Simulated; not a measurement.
A run for the program: R-CCSD(T)/aug-cc-pV(D+d)Z on CH6Si (SMILES C[SiH3]) with ghost functions, monomers drawn apart or pushed together. Files ending in .json are basis or fitting sets from the Basis Set Exchange.

Input:
```yaml
crystal:
  periodic: [false, false, false]
  atoms:
    - {symbol: C, position_ang: [0.63506860, 1.13377546, 5.54306324]}
    - {symbol: Si, position_ang: [-0.16808375, -0.54628343, 5.76620196]}
    - {symbol: H, position_ang: [0.72224171, 1.38481109, 4.48516625]}
    - {symbol: H, position_ang: [1.63589955, 1.14620224, 5.97852025]}
    - {symbol: H, position_ang: [0.04571511, 1.91320492, 6.02948317]}
    - {symbol: H, position_ang: [-1.52926662, -0.56017829, 5.17764585]}
    - {symbol: H, position_ang: [-0.28202797, -0.88108345, 7.20716767]}
    - {symbol: H, position_ang: [0.63497686, -1.60415843, 5.10626775]}
basis:
  gaussian:
    orbitals: aug-cc-pV_D+d_Z.json
    ghost_atoms:
      - {symbol: C, position_ang: [-0.08744108, 0.01240354, 0.32097134]}
      - {symbol: H, position_ang: [-0.33357381, -0.40106950, -0.65602036]}
      - {symbol: H, position_ang: [0.57247743, -0.67456127, 0.84870774]}
      - {symbol: H, position_ang: [0.41208120, 0.97190498, 0.19233665]}
      - {symbol: H, position_ang: [-1.00193496, 0.15110197, 0.89594749]}
magnetization: {spin_polarized: false}
correlation: {method: ccsd_t, electrons: outside_noble_gas}
scf: {lower_state_search: off}
```

It printed:

```
WARN dft: RAYON_NUM_THREADS=2 ignored (pool sized by the plan → 2); use --threads N
Functional definition: HF
these checks for a lower state are left out or cut short: stability, starts, cluster_reference, orbital_swaps, neighbouring_geometries, increment
integrals: 0.55 GiB planned
1543 factors; integrals over basis functions are off by at most 1.2e-3 eV
mean field: 0.45 GiB planned
mean field evaluation 1: about -8985.9092 eV, gradient 2.6e1 eV
mean field evaluation 2: about -8985.9090 eV, gradient 2.6e1 eV
mean field evaluation 4: about -8987.9199 eV, gradient 2.3e0 eV
mean field evaluation 8: about -8987.9454 eV, gradient 3.0e-4 eV
mean field -8987.94543338 eV, -330.3009024286 hartree, gradient 9.9e-7 eV, S^2 0.000000; 0 other end points of the search recorded, 0 dependent functions left out
6 core orbitals not correlated
reference -8987.94543338 eV, -330.3009024286 hartree; 7, 7 occupied and 155, 155 virtual orbitals, 1543 factors
second order -7.35130668 eV of doubles, -0.00000000 eV of singles
coupled cluster: 1.49 GiB planned
cycle   1  -8.21672944 eV  change   -8.7e-1 eV  update   6.5e-2
cycle   2  -8.51887115 eV  change   -3.0e-1 eV  update   2.1e-2
cycle   3  -8.53739033 eV  change   -1.9e-2 eV  update   5.3e-3
cycle   4  -8.53610343 eV  change    1.3e-3 eV  update   1.8e-3
cycle   5  -8.53575435 eV  change    3.5e-4 eV  update   5.3e-4
cycle   6  -8.53570834 eV  change    4.6e-5 eV  update   1.6e-4
cycle   7  -8.53571062 eV  change   -2.3e-6 eV  update   4.4e-5
cycle   8  -8.53571434 eV  change   -3.7e-6 eV  update   1.4e-5
perturbative correction -0.22756036 eV, -0.0083626891 hartree
Total energy: -8996.70870809 eV, -330.6229468340 hartree
Checks for a lower state left out: stability, starts, cluster_reference, orbital_swaps, neighbouring_geometries, increment
```

The calculation finished and met its thresholds.

Cost: around 21 core-seconds (rough).
